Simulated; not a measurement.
Relaxed structures of C$_{2}$H$_{4}$OS, singlet (PBE0-D4/def2-TZVP; forces vanish, vibrations not checked; lower isomers may exist, and structures with a doubtful reference or unclear bonds are left out; Å). Computed with an electronic-structure code (basis: def2-TZVPP); correlated methods freeze the cores.

(1) Rank them by CCSD(T) energy, lowest first, and give each one's height above the lowest. Links in brackets join atoms within 1.22 times the sum of their covalent radii (1.1 for two metals). (Judge from chemistry; the value comes from the calculation.)
A.
C₂H₄OS (OC=CS)
```
8
angstrom
O -2.1311 -0.4963 0.6519
C -0.7937 -0.6366 0.6227
C 0.0593 0.0747 -0.1134
S 1.7905 -0.1195 0.0903
H -0.4550 -1.4167 1.2951
H -2.3953 0.2126 0.0552
H -0.2958 0.8598 -0.7765
H 2.0722 -0.6632 -1.1088
```
B.
C₂H₄OS (O=CCS)
```
8
angstrom
O -1.8335 -0.6817 0.1490
C -0.8052 -0.2656 0.6055
C 0.1435 0.6184 -0.1499
S 1.6839 -0.2960 -0.4211
H -0.4630 -0.5502 1.6220
H -0.2978 0.9588 -1.0856
H 0.4281 1.4782 0.4623
H 1.1440 -1.2620 -1.1822
```
C.
C₂H₄OS (OCC=S)
```
8
angstrom
O 1.5134 -0.0763 -0.2928
C -0.7154 -0.3004 0.6010
C 0.2461 0.5286 -0.1887
S -2.2823 -0.4657 0.2884
H -0.2566 -0.8089 1.4538
H -0.1876 0.7819 -1.1623
H 0.4012 1.4681 0.3562
H 1.4312 -0.8591 -0.8442
```

No T1 diagnostic of these runs exceeds 0.015. The restricted Hartree–Fock reference is unstable towards an unrestricted one at one or more of these structures.

Answers

(1) The calculation gives: B (0.00 kcal/mol), A (8.36 kcal/mol), C (11.87 kcal/mol). Heights count from the lowest.

For scale, one of the runs: CCSD(T)/def2-TZVPP, 191 basis functions, launched by `dft run in.yaml --threads 2 --pin off --events-out ev --progress --plain --max-ram 4352MiB`. Time: 55 s of wall clock on 2 CPU threads of an Arm Neoverse V2; the host was shared. Peak host memory: 2.1 GiB.
